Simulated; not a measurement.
The input, for the program:

```yaml
crystal:
  periodic: [false, false, false]
  atoms:
    - {symbol: Ge, position_ang: [-0.052048, 0.000000, 0.683893]}
    - {symbol: P, position_ang: [0.120362, 0.000000, -1.625284]}
    - {symbol: H, position_ang: [0.668361, -1.247634, 1.257545]}
    - {symbol: H, position_ang: [0.668346, 1.247644, 1.257544]}
    - {symbol: H, position_ang: [-1.284444, -0.000008, -1.857119]}
basis:
  gaussian: {orbitals: cc-pVDZ}
total_charge: 1
magnetization: {spin_polarized: true, initial_magnetization: 3}
correlation: {method: ccsd_t, electrons: outside_noble_gas}
scf: {lower_state_search: off}
```

```sh
$ dft run in.yaml --threads 1 --pin off --events-out ev --progress --plain --max-ram 2393MiB
```

The program prints:

```
these checks for a lower state are left out or cut short: stability, starts, cluster_reference, orbital_swaps, neighbouring_geometries, increment
651 factors; integrals over basis functions are off by at most 9.7e-4 eV
mean field evaluation 1: about -65780.8860 eV, gradient 8.4e0 eV
mean field evaluation 2: about -65780.8913 eV, gradient 8.4e0 eV
mean field evaluation 4: about -65781.9690 eV, gradient 9.6e-1 eV
mean field evaluation 8: about -65782.0060 eV, gradient 2.3e-2 eV
mean field -65782.00604266 eV, -2417.4441334226 hartree, gradient 1.6e-6 eV, S^2 3.765460; 0 other end points of the search recorded, 0 dependent functions left out
19 core orbitals not correlated: weight in the atoms' cores, before any rotation towards them, 0.999 or more for the frozen orbitals, at most 0.000 for the correlated occupied ones
reference -65782.00604266 eV, -2417.4441334226 hartree; 7, 4 occupied and 34, 37 virtual orbitals, 651 factors
second order -4.17028119 eV of doubles, -0.00000000 eV of singles
cycle   1  -4.93852536 eV  change   -7.7e-1 eV  update   7.2e-2
cycle   2  -5.24191431 eV  change   -3.0e-1 eV  update   3.0e-2
cycle   3  -5.26645262 eV  change   -2.5e-2 eV  update   1.2e-2
cycle   4  -5.26752284 eV  change   -1.1e-3 eV  update   7.1e-3
cycle   5  -5.27045336 eV  change   -2.9e-3 eV  update   4.6e-3
cycle   6  -5.27133035 eV  change   -8.8e-4 eV  update   2.4e-3
cycle   7  -5.27255509 eV  change   -1.2e-3 eV  update   1.2e-3
cycle   8  -5.27259669 eV  change   -4.2e-5 eV  update   5.3e-4
cycle   9  -5.27238113 eV  change    2.2e-4 eV  update   1.7e-4
cycle  10  -5.27245853 eV  change   -7.7e-5 eV  update   6.0e-5
cycle  11  -5.27246275 eV  change   -4.2e-6 eV  update   2.6e-5
cycle  12  -5.27246825 eV  change   -5.5e-6 eV  update   1.1e-5
perturbative correction -0.14186477 eV, -0.0052134342 hartree
Total energy: -65787.42037568 eV, -2417.6431064911 hartree
Checks for a lower state left out: stability, starts, cluster_reference, orbital_swaps, neighbouring_geometries, increment
```

Ran on 1 thread of Arm Neoverse V1, shared host: 1.7 s wall, 0.14 GiB peak host memory.
